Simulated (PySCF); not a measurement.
Molecule: `[C@H]([C@H](C)F)(C)F`, C$_{4}$H$_{8}$F$_{2}$.

Bonds (- single, = double, # triple, : aromatic): C1-C2 1.507 Å, C2-F3 1.382 Å, C2-C4 1.524 Å, C4-C5 1.507 Å, C4-F6 1.382 Å. C1 carries H7, H8, H9; C2 carries H10; C4 carries H11; C5 carries H12, H13, H14. Stereochemistry as in C[C@H](F)[C@@H](C)F.

Geometry PBE0-D3(BJ)/def2-SVP throughout; GIAO in PySCF 2.14, gas phase, one conformer, non-relativistic; equivalent atoms averaged; basis pcSseg-1.

Question: How do the shifts δ (against TMS, CFCl3 at the same level) depend on the functional? (ppm; last column core-seconds on shared hosts with different chips, so compare them loosely; the GGAs took longer than the global hybrids here, which isn't the general rule, and the cause wasn't traced)

Answer: 
```csv
functional,kind,C2/C4,C1/C5,F3/F6,H10/H11,H7/H8/H9/H12/H13/H14,core-s
HF,Hartree–Fock,81.9,18.9,-179.5,3.81,1.52,5.1
LDA,LDA,99.5,19.2,-236.9,4.22,1.39,13
PBE,GGA,95.9,19.9,-228.9,4.11,1.39,17
BLYP,GGA,97.5,20.5,-226.4,4.10,1.40,17
BP86,GGA,95.9,20.1,-231.0,4.13,1.40,17
OPBE,GGA,90.5,19.2,-222.1,4.11,1.38,17
KT2,GGA,92.7,19.5,-233.9,4.04,1.38,18
KT3,GGA,91.0,19.6,-223.5,4.02,1.38,18
B97-D,GGA,93.8,20.2,-223.0,4.13,1.42,18
B3LYP,global hybrid,94.2,20.1,-214.4,4.03,1.43,11
PBE0,global hybrid,91.9,19.5,-213.6,4.01,1.42,11
mPW1PW91,global hybrid,91.7,19.6,-213.5,4.01,1.42,12
WP04,global hybrid,94.6,20.7,-209.1,4.05,1.45,9.2
B97-2,global hybrid,90.9,19.7,-212.0,4.02,1.43,9.1
BHandHLYP,global hybrid,89.7,19.6,-199.0,3.93,1.47,9.7
CAM-B3LYP,range-separated hybrid,93.7,19.8,-205.2,4.02,1.45,13
wB97X-D,range-separated hybrid,91.7,19.9,-208.0,4.00,1.44,12
LC-wPBE,range-separated hybrid,91.3,19.6,-196.5,4.01,1.44,17
```

Question: Which nucleus moves most, in ppm?

Answer: F3/F6 (fluorine on an sp3 carbon): from -236.9 ppm with LDA to -179.5 ppm with HF. The smallest spread is 0.14 ppm, at H7/H8/H9/H12/H13/H14. Proton shifts span only some 12 ppm, so a few tenths of a ppm matter as much there as several ppm in carbon.
